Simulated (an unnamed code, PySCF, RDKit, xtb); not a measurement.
**Which structure has the formula CH3O−?**

Only the formula CH3O− is given (charge -1). Aim: find the structure of lowest free energy at 298.15 K, then its properties.

Plan: many cheap relaxations first (GFN2-xTB), then density-functional screening, relaxation at r2SCAN-D4/def2-TZVPD, vibrations and a final energy. The numbers are computed, not measured.

4 further runs of the same task are left out: 4 set aside as unsound or not needed.

### Step 1. Drawing up candidates

A program enumerates the bonding patterns with one Lewis structure each (two rings at most, one unusual centre or charged pair), with their diastereomers. O–O, O–halogen and N–halogen bonds and N–N–N chains are not drawn. That gives 2 candidates.

| label | SMILES | spin |
| --- | --- | --- |
| c880 | C[O-] | singlet |
| c918 | [CH2-]O | singlet |

Candidates are built by distance geometry, with a force field where one applies, in up to four conformers (letters a to d). 7 starts with atoms placed at random are added, to find patterns that the rules miss.

### Step 2. First filter: tight binding

All 9 starts are relaxed the same way. One of them, c392 (atoms placed at random), in full:

File start.xyz:

```xyz
5
c392
C     -0.202100     0.387980    -0.151550
O      0.774280    -0.427120     0.661210
H      0.683260    -1.592840     0.427290
H     -0.021520     1.151830     0.857260
H      1.205370     0.464130     0.438620
```

Run with:

```
xtb start.xyz --gfn 2 --opt --chrg -1
```

Output, shortened:

```text
* xtb version 6.7.1
[...]
          :  # basis functions                  11          :
[...]
          :  # electrons                        14          :
[...]
          :  Hamiltonian                  GFN2-xTB          :
[...]
          :  net charge                         -1          :
          :  unpaired electrons                  0          :
[...]
   *** convergence criteria satisfied after 13 iterations ***
[...]
   *** GEOMETRY OPTIMIZATION CONVERGED AFTER 28 ITERATIONS ***
[...]
   *** convergence criteria satisfied after 3 iterations ***
[...]
         ::                     SUMMARY                     ::
         :::::::::::::::::::::::::::::::::::::::::::::::::::::
         :: total energy              -7.803317753376 Eh    ::
         :: gradient norm              0.000197548716 Eh/a0 ::
         :: HOMO-LUMO gap              1.846396521942 eV    ::
         ::.................................................::
         :: SCC energy                -7.866416346096 Eh    ::
         :: -> isotropic ES            0.160367924709 Eh    ::
         :: -> anisotropic ES          0.002382400829 Eh    ::
         :: -> anisotropic XC          0.000950052660 Eh    ::
         :: -> dispersion             -0.007086916690 Eh    ::
         :: repulsion energy           0.063098592721 Eh    ::
         :: add. restraining           0.000000000000 Eh    ::
         :: total charge              -1.000000000000 e     ::
         :::::::::::::::::::::::::::::::::::::::::::::::::::::
[...]
         7        2.0000           -0.1071169              -2.9148 (HOMO)
         8                         -0.0392631              -1.0684 (LUMO)
[...]
     #   Z          covCN         q      C6AA      α(0)
     1   6 C        2.699     0.118    25.388     8.247
     2   8 O        0.855    -0.312    19.995     5.995
     3   1 H        0.000    -0.677  1342.106    66.987
     4   1 H        0.922    -0.065     4.468     3.306
     5   1 H        0.922    -0.065     4.468     3.306
[...]
     #   Z sym  total        # sym  WBO       # sym  WBO       # sym  WBO
 ---------------------------------------------------------------------------
     1   6 C    3.959 --     2 O    1.770     4 H    0.943     5 H    0.943
                             3 H    0.302
     2   8 O    2.100 --     1 C    1.770     3 H    0.239
     3   1 H    0.542 --     1 C    0.302     2 O    0.239
     4   1 H    0.996 --     1 C    0.943
     5   1 H    0.996 --     1 C    0.943
 ---------------------------------------------------------------------------
[...]
molecular dipole:
                 x           y           z       tot (Debye)
 q only:       -0.932       2.913      -0.787
   full:       -1.015       3.036      -1.016       8.538
molecular quadrupole (traceless):
[...]
          | TOTAL ENERGY               -7.803317753376 Eh   |
          | GRADIENT NORM               0.000197548716 Eh/α |
          | HOMO-LUMO GAP               1.846396521942 eV   |
           -------------------------------------------------
[...]
```

### Step 3. What the search left

9 of the 9 relaxations converged; 4 ended on a minimum already found. 5 distinct structures remain:

| label | start | SMILES after | spin | energy (kcal/mol) | note |
| --- | --- | --- | --- | --- | --- |
| c880a | drawn | C[O-] | singlet | 0.0 |  |
| c392 | random | [CH2][O].[H] ‡ | singlet | 42.9 | fell apart |
| c494 | random | [CH2-]O | singlet | 46.3 |  |
| c843 | random and drawn | [CH2-]O | singlet | 46.9 |  |
| c354 | random | [C][O].[H].[H][H] ‡ | singlet | 80.9 | fell apart |

‡ marks the bonded skeleton alone, with all bonds drawn single: no Lewis structure was assigned that passes a check against the bond lengths.

### Step 4. Screening with a density functional

A choice of the minima (the low ones first, few conformers of a pattern, up to a cap) and the lowest that fell apart get a single point at r2SCAN-D4/def2-SVPD on the tight-binding geometry, and one at HF/STO-3G for comparison. The lowest singlets are also tried as triplets at the same geometry (label ending in t). The first, c880a:

File input.yaml:

```yaml
basis:
  gaussian:
    orbitals: def2-SVPD
crystal:
  periodic: [false, false, false]
  atoms:
    - {symbol: C, position_ang: [-1.551358, -0.343398, 0.283276]}
    - {symbol: O, position_ang: [-2.792791, -0.043567, 0.490150]}
    - {symbol: H, position_ang: [-1.318782, -0.851492, -0.728742]}
    - {symbol: H, position_ang: [-0.810271, 0.545325, 0.293504]}
    - {symbol: H, position_ang: [-1.075914, -1.072778, 1.045526]}
total_charge: -1
hamiltonian:
  xc: {name: r2SCAN}
  dispersion: d4
scf:
  lower_state_search: off
```

Run with:

```
dft run input.yaml --threads 2 --pin off --max-ram 4350MiB --events-out events.jsonl --progress --plain --runs-dir runs
```

Output:

```text
Warning: RAYON_NUM_THREADS=2 ignored (pool sized by the plan → 2); use --threads N
Functional definition: r2SCAN
  name "r2SCAN"
  parameter k0 = 0.174
  parameter k1 = 0.065
  parameter a1 = 4.9479
  exchange = r2scan_x(k0 = k0, k1 = k1, a1 = a1)
  correlation = r2scan_c
these checks for a lower state are left out or cut short: stability, starts, cluster_reference, orbital_swaps, neighbouring_geometries, increment
546 factors; their error is unknown
mean field evaluation 1: about -3127.9449 eV, gradient 9.5e0 eV
mean field evaluation 2: about -3127.9402 eV, gradient 1.0e1 eV
mean field evaluation 4: about -3128.1815 eV, gradient 1.5e0 eV
mean field evaluation 8: about -3128.1589 eV, gradient 2.8e-2 eV
mean field -3128.15887396 eV, -114.9577182758 hartree, gradient 5.4e-6 eV, S^2 0.000000; 0 other end points of the search recorded, 0 dependent functions left out
reference -3128.15888345 eV, -114.9577186247 hartree; 9, 9 occupied and 58, 58 virtual orbitals, 546 factors
Total energy: -3128.17145620 eV, -114.9581806644 hartree
Checks for a lower state left out: stability, starts, cluster_reference, orbital_swaps, neighbouring_geometries, increment
```

Wall time 1.3 s (2 threads of Intel Xeon at 2.50GHz (Skylake/Cascade Lake), shared host).

Relative energies in kcal/mol, each column from its lowest structure that stays in one piece:

| label | SMILES | spin | GFN2-xTB | HF/STO-3G | r2SCAN-D4/def2-SVPD |
| --- | --- | --- | --- | --- | --- |
| c880a | C[O-] | singlet | 0.0 | 0.0 | 0.0 |
| c843 | [CH2-]O | singlet | 46.9 | 10.5 | 39.0 |
| c494 | [CH2-]O | singlet | 46.3 | 11.4 | 41.1 |
| c392 | [CH2][O].[H] ‡ | singlet | 42.9 | 100.9 | 63.3 |
| c880at | C[O-] | triplet | – | – | 79.5 |
| c843t | [CH2-]O | triplet | – | – | 93.3 |

‡ marks the bonded skeleton alone, with all bonds drawn single: no Lewis structure was assigned that passes a check against the bond lengths.

### Step 5. Third filter: density-functional geometries

3 candidates are relaxed at r2SCAN-D4/def2-TZVPD (chosen among the lowest in one piece). The first, c880a:

Edit input.yaml of step 4 so:

```diff
@@ -2,3 +2,3 @@
   gaussian:
-    orbitals: def2-SVPD
+    orbitals: def2-TZVPD
 crystal:
@@ -16,2 +16,4 @@
 scf:
-  lower_state_search: off
+  lower_state_search: "off"
+relax:
+  f_tol: 0.003
```

Run with:

```
dft run input.yaml --threads 2 --pin off --max-ram 4350MiB --events-out events.jsonl --progress --plain --runs-dir runs
```

Output, shortened:

```text
Warning: RAYON_NUM_THREADS=2 ignored (pool sized by the plan → 2); use --threads N
[...]
Functional definition: r2SCAN
  name "r2SCAN"
[...]
511 factors; their error is unknown
[...]
mean field -3131.63984275 eV, -115.0856415194 hartree, gradient 9.4e-6 eV, S^2 0.000000; 0 other end points of the search recorded, 0 dependent functions left out
[...]
reference -3131.63985480 eV, -115.0856419620 hartree; 9, 9 occupied and 95, 95 virtual orbitals, 511 factors
relax step   1: F+E_penalty+E_count = -3131.65241549 eV  Δ(F+E_penalty+E_count) = +0.000e0 eV  max|allowed force component| = 1.390e0 eV/Å  Δτ_max = 0.0000 Å  (15 SCF iters, accepted)
[...]
relax step   4: F+E_penalty+E_count = -3131.68191138 eV  Δ(F+E_penalty+E_count) = -7.800e-4 eV  max|allowed force component| = 5.653e-2 eV/Å  Δτ_max = 0.0079 Å  (21 SCF iters, accepted)
[...]
relax step   5: F+E_penalty+E_count = -3131.68213450 eV  Δ(F+E_penalty+E_count) = -2.231e-4 eV  max|allowed force component| = 1.017e-3 eV/Å  Δτ_max = 0.0026 Å  (21 SCF iters, accepted)
Total energy: -3131.68214646 eV, -115.0871961521 hartree
Atom 0 at    -1.541056    -0.345638     0.281947 Å, force     0.000327    -0.000069    -0.000055 eV/Å
Atom 1 at    -2.817611    -0.037376     0.494570 Å, force     0.001017    -0.000232    -0.000153 eV/Å
Atom 2 at    -1.310050    -0.847737    -0.717183 Å, force    -0.000284     0.000341     0.000552 eV/Å
Atom 3 at    -0.809196     0.530742     0.291300 Å, force    -0.000641    -0.000610     0.000069 eV/Å
Atom 4 at    -1.071202    -1.065900     1.033080 Å, force    -0.000419     0.000571    -0.000413 eV/Å
Dipole moment:     0.377440    -0.091147    -0.062869 e Å
Checks for a lower state left out: stability, starts, cluster_reference, orbital_swaps, neighbouring_geometries, increment
```

It took 9.6 s on 2 threads of Intel Xeon at 2.50GHz (Skylake/Cascade Lake), shared host.

Energy change by step (eV): 0.0000, -0.0216, -0.0287, -0.0295, -0.0297.

After the run. Bond lengths: C1–O2 1.330 Å, C1–H3 1.142 Å, C1–H4 1.142 Å, C1–H5 1.142 Å. Angles: O2–C1–H3 115.8°, O2–C1–H4 115.8°, O2–C1–H5 115.8°, H3–C1–H4 102.4°, H3–C1–H5 102.4°, H4–C1–H5 102.4°.

### Step 6. Ranking at r2SCAN-D4/def2-TZVPD

| label | spin | r2SCAN-D4/def2-SVPD (kcal/mol) | r2SCAN-D4/def2-TZVPD, relaxed (kcal/mol) | time |
| --- | --- | --- | --- | --- |
| c880a | singlet | 0.0 | 0.0 | 9.6 s |
| c843 | singlet | 39.0 | 36.4 | 14 s |
| c494 | singlet | 41.1 | 39.2 | 14 s |

c880a: Bond lengths: C1–O2 1.330 Å, C1–H3 1.142 Å, C1–H4 1.142 Å, C1–H5 1.142 Å. Angles: O2–C1–H3 115.8°, O2–C1–H4 115.8°, O2–C1–H5 115.8°, H3–C1–H4 102.4°, H3–C1–H5 102.4°, H4–C1–H5 102.4°.

c843: Bond lengths: C1–O2 1.526 Å, C1–H3 1.114 Å, C1–H4 1.114 Å, O2–H5 0.955 Å. Angles: C1–O2–H5 101.1°, O2–C1–H3 103.7°, O2–C1–H4 103.7°, H3–C1–H4 102.8°.

c494: Bond lengths: C1–O2 1.511 Å, C1–H3 1.119 Å, C1–H4 1.119 Å, O2–H5 0.968 Å. Angles: C1–O2–H5 108.2°, O2–C1–H3 105.8°, O2–C1–H4 105.8°, H3–C1–H4 103.2°.

### Step 7. Harmonic analysis of the finalists

The lowest few in one piece go on as finalists. Harmonic vibrations at r2SCAN-D4/def2-TZVPD test each finalist and give the zero-point energy and the thermal terms. The first, c880a:

File input.yaml:

```yaml
crystal:
  periodic: [false, false, false]
  atoms:
    - {symbol: C, position_ang: [-1.541056, -0.345638, 0.281947]}
    - {symbol: O, position_ang: [-2.817611, -0.037376, 0.494570]}
    - {symbol: H, position_ang: [-1.310050, -0.847737, -0.717183]}
    - {symbol: H, position_ang: [-0.809196, 0.530742, 0.291300]}
    - {symbol: H, position_ang: [-1.071202, -1.065900, 1.033080]}
basis:
  gaussian: {orbitals: def2-TZVPD}
total_charge: -1
hamiltonian: {xc: {name: r2SCAN}, dispersion: d4}
scf: {lower_state_search: "off"}
phonons: {}
```

Run with:

```
dft run input.yaml --threads 2 --pin off --max-ram 4350MiB --events-out events.jsonl --progress --plain --runs-dir runs
```

Output, shortened:

```text
Warning: RAYON_NUM_THREADS=2 ignored (pool sized by the plan → 2); use --threads N
Functional definition: r2SCAN
  name "r2SCAN"
[...]
511 factors; their error is unknown
[...]
mean field -3131.66963808 eV, -115.0867364774 hartree, gradient 3.0e-6 eV, S^2 0.000000; 0 other end points of the search recorded, 0 dependent functions left out
[...]
reference -3131.66965004 eV, -115.0867369169 hartree; 9, 9 occupied and 95, 95 virtual orbitals, 511 factors
[...]
511 factors; their error is unknown
mean field -3131.66951367 eV, -115.0867319054 hartree, gradient 4.7e-6 eV, S^2 0.000000; 0 other end points of the search recorded, 0 dependent functions left out
[...]
reference -3131.66952562 eV, -115.0867323447 hartree; 9, 9 occupied and 95, 95 virtual orbitals, 511 factors
[...]
511 factors; their error is unknown
[...]
reference -3131.66961374 eV, -115.0867355830 hartree; 9, 9 occupied and 95, 95 virtual orbitals, 511 factors
Total energy: -3131.68214645 eV, -115.0871961517 hartree
Atom 0 at    -1.541056    -0.345638     0.281947 Å, force     0.000359    -0.000063    -0.000059 eV/Å
Atom 1 at    -2.817611    -0.037376     0.494570 Å, force     0.000997    -0.000231    -0.000151 eV/Å
Atom 2 at    -1.310050    -0.847737    -0.717183 Å, force    -0.000288     0.000339     0.000552 eV/Å
Atom 3 at    -0.809196     0.530742     0.291300 Å, force    -0.000646    -0.000614     0.000069 eV/Å
Atom 4 at    -1.071202    -1.065900     1.033080 Å, force    -0.000423     0.000569    -0.000412 eV/Å
Dipole moment:     0.377438    -0.091147    -0.062869 e Å
Vibrations: 1161.40 1165.40 1165.40 1422.67 1422.72 1454.93 2410.52 2410.61 2554.44 cm⁻¹, zero-point energy 0.940301 eV
Checks for a lower state left out: stability, starts, cluster_reference, orbital_swaps, neighbouring_geometries, increment
```

Run time: 51 s. Hardware: 2 threads of Intel Xeon at 2.50GHz (Skylake/Cascade Lake), shared host.

### Step 8. Thermal terms of the finalists

At 298.15 K and 1 atm, ideal gas, rigid rotor and harmonic oscillator:

| label | SMILES | spin | point group | lowest mode (cm⁻¹) | zero-point (kcal/mol) | G − E (kcal/mol) |
| --- | --- | --- | --- | --- | --- | --- |
| c880a | C[O-] | singlet | C3v | 1161 | 21.7 | 8.4 |
| c843 | [CH2-]O | singlet | Cs | 354 | 22.1 | 7.9 |
| c494 | [CH2-]O | singlet | Cs | 433 | 21.5 | 7.4 |

### Step 9. Energies at the top level

Single points at CCSD(T)/def2-TZVPPD on the refined geometries decide the order.

c880a, CCSD(T)/def2-TZVPPD:

File input.yaml:

```yaml
basis:
  gaussian:
    orbitals: def2-TZVPPD.json
crystal:
  periodic: [false, false, false]
  atoms:
    - symbol: C
      position_ang: [-1.541056, -0.345638, 0.281947]
    - symbol: O
      position_ang: [-2.817611, -0.037376, 0.494570]
    - symbol: H
      position_ang: [-1.310050, -0.847737, -0.717183]
    - symbol: H
      position_ang: [-0.809196, 0.530742, 0.291300]
    - symbol: H
      position_ang: [-1.071202, -1.065900, 1.033080]
total_charge: -1
correlation:
  method: ccsd_t
  frozen_orbitals: {H: 0, O: 1, C: 1}
```

The basis set def2-TZVPPD is read from a file made from the Basis Set Exchange's data (not shown).

Run with:

```
dft run input.yaml --threads 2 --pin off --max-ram 4350MiB --events-out events.jsonl --progress --plain --runs-dir runs
```

Output, shortened:

```text
Warning: RAYON_NUM_THREADS=2 ignored (pool sized by the plan → 2); use --threads N
Functional definition: HF
  name "HF"
[...]
749 factors; integrals over basis functions are off by at most 6.1e-4 eV
[...]
mean field -3114.57240168 eV, -114.4584246286 hartree, gradient 8.7e-7 eV, S^2 0.000000; 0 other end points of the search recorded, 0 dependent functions left out
2 core orbitals not correlated: weight in the atoms' cores, before any rotation towards them, 1.000 or more for the frozen orbitals, at most 0.000 for the correlated occupied ones
reference -3114.57240168 eV, -114.4584246286 hartree; 7, 7 occupied and 119, 119 virtual orbitals, 749 factors
second order -12.13990412 eV of doubles, -0.00000000 eV of singles
cycle   1  -12.02930401 eV  change    1.1e-1 eV  update   9.8e-2
[...]
cycle  12  -12.43078976 eV  change    3.9e-6 eV  update   6.5e-6
perturbative correction -0.50478293 eV, -0.0185504305 hartree
Total energy: -3127.50797436 eV, -114.9337981569 hartree
```

Wall time 11 s (2 threads of Intel Xeon at 2.50GHz (Skylake/Cascade Lake), shared host); peak memory 0.64 GiB.

### Step 10. c843 at CCSD(T)/def2-TZVPPD

File input.yaml:

```yaml
crystal:
  periodic: [false, false, false]
  atoms:
    - symbol: C
      position_ang: [0.401381, 0.770499, -0.123276]
    - symbol: O
      position_ang: [-0.360872, 1.047524, -1.415365]
    - symbol: H
      position_ang: [0.343610, -0.336285, -0.015153]
    - symbol: H
      position_ang: [1.466131, 0.935153, -0.404784]
    - symbol: H
      position_ang: [-0.994359, 1.698299, -1.118612]
basis:
  gaussian:
    orbitals: def2-TZVPPD.json
total_charge: -1
correlation:
  method: ccsd_t
  frozen_orbitals: {H: 0, O: 1, C: 1}
```

The basis set def2-TZVPPD is read from a file made from the Basis Set Exchange's data (not shown).

Run with:

```
dft run input.yaml --threads 2 --pin off --max-ram 4350MiB --events-out events.jsonl --progress --plain --runs-dir runs
```

Output, shortened:

```text
Warning: RAYON_NUM_THREADS=2 ignored (pool sized by the plan → 2); use --threads N
Functional definition: HF
  name "HF"
[...]
747 factors; integrals over basis functions are off by at most 8.9e-4 eV
[...]
mean field -3113.11790867 eV, -114.4049729966 hartree, gradient 2.0e-6 eV, S^2 0.000000; 0 other end points of the search recorded, 0 dependent functions left out
2 core orbitals not correlated: weight in the atoms' cores, before any rotation towards them, 1.000 or more for the frozen orbitals, at most 0.000 for the correlated occupied ones
reference -3113.11790867 eV, -114.4049729966 hartree; 7, 7 occupied and 119, 119 virtual orbitals, 747 factors
second order -12.13704494 eV of doubles, -0.00000000 eV of singles
cycle   1  -12.12489224 eV  change    1.2e-2 eV  update   8.2e-2
[...]
cycle  13  -12.49624772 eV  change   -3.8e-6 eV  update   5.7e-6
perturbative correction -0.50487109 eV, -0.0185536703 hartree
Total energy: -3126.11902748 eV, -114.8827553004 hartree
```

Run time: 12 s. Hardware: 2 threads of Intel Xeon at 2.50GHz (Skylake/Cascade Lake), shared host; peak memory 0.64 GiB.

### Step 11. Putting it together

Energies in kcal/mol from c880a; G adds the thermal terms to the CCSD(T)/def2-TZVPPD energy. The columns left of the relaxed level are at the tight-binding geometries.

| label | SMILES | spin | GFN2-xTB | HF/STO-3G | r2SCAN-D4/def2-SVPD | r2SCAN-D4/def2-TZVPD | HF/def2-TZVPPD | MP2/def2-TZVPPD | CCSD(T)/def2-TZVPPD | G | share at equilibrium | T1 |
| --- | --- | --- | --- | --- | --- | --- | --- | --- | --- | --- | --- | --- |
| c880a | C[O-] | singlet | 0.0 | 0.0 | 0.0 | 0.0 | 0.0 | 0.0 | 0.0 | 0.0 | 100.0 % | 0.017 |
| c843 | [CH2-]O | singlet | 46.9 | 10.5 | 39.0 | 36.4 | 33.5 | 33.6 | 32.0 | 31.6 | < 0.1 % | 0.015 |
| c494 | [CH2-]O | singlet | 46.3 | 11.4 | 41.1 | 39.2 | 36.5 | 36.7 | 35.1 | 34.1 | < 0.1 % | 0.014 |

Lowest found: c880a, `C[O-]`, a singlet of point group C3v. Bond lengths: C1–O2 1.330 Å, C1–H3 1.142 Å, C1–H4 1.142 Å, C1–H5 1.142 Å. Angles: O2–C1–H3 115.8°, O2–C1–H4 115.8°, O2–C1–H5 115.8°, H3–C1–H4 102.4°, H3–C1–H5 102.4°, H4–C1–H5 102.4°.

```xyz
5

C    -1.5411   -0.3456    0.2819
O    -2.8176   -0.0374    0.4946
H    -1.3100   -0.8477   -0.7172
H    -0.8092    0.5307    0.2913
H    -1.0712   -1.0659    1.0331
```

### Step 12. Density, orbitals and dipole (PBE0/def2-TZVPD)

File input.yaml:

```yaml
crystal:
  periodic: [false, false, false]
  atoms:
    - symbol: C
      position_ang: [-1.541056, -0.345638, 0.281947]
    - symbol: O
      position_ang: [-2.817611, -0.037376, 0.494570]
    - symbol: H
      position_ang: [-1.310050, -0.847737, -0.717183]
    - symbol: H
      position_ang: [-0.809196, 0.530742, 0.291300]
    - symbol: H
      position_ang: [-1.071202, -1.065900, 1.033080]
basis:
  gaussian: {orbitals: def2-TZVPD}
hamiltonian: {xc: {name: PBE0}}
output: {forces: true, orbitals: {seedname: orbitals}}
total_charge: -1
```

Run with:

```
dft run input.yaml --threads 2 --pin off --max-ram 4350MiB --events-out events.jsonl --progress --plain --runs-dir runs
```

Output, shortened:

```text
Warning: RAYON_NUM_THREADS=2 ignored (pool sized by the plan → 2); use --threads N
Functional definition: PBE0
  name "PBE0"
[...]
511 factors; their error is unknown
[...]
mean field -3129.80930726 eV, -115.0183705809 hartree, gradient 1.4e-5 eV, S^2 0.000000; 0 other end points of the search recorded, 0 dependent functions left out
[...]
reference -3129.80933610 eV, -115.0183716408 hartree; 9, 9 occupied and 95, 95 virtual orbitals, 511 factors
Total energy: -3129.80933610 eV, -115.0183716408 hartree
Atom 0 at    -1.541056    -0.345638     0.281947 Å, force     0.028775    -0.006923    -0.004791 eV/Å
Atom 1 at    -2.817611    -0.037376     0.494570 Å, force     0.152468    -0.036803    -0.025369 eV/Å
Atom 2 at    -1.310050    -0.847737    -0.717183 Å, force    -0.035529     0.053569     0.102679 eV/Å
Atom 3 at    -0.809196     0.530742     0.291300 Å, force    -0.086096    -0.085507     0.001145 eV/Å
Atom 4 at    -1.071202    -1.065900     1.033080 Å, force    -0.059618     0.075664    -0.073664 eV/Å
Dipole moment:     0.413483    -0.099851    -0.068873 e Å
```

Run time: 1.7 s. Hardware: 2 threads of Intel Xeon at 2.50GHz (Skylake/Cascade Lake), shared host.

(Continued in part 2 of 2.)
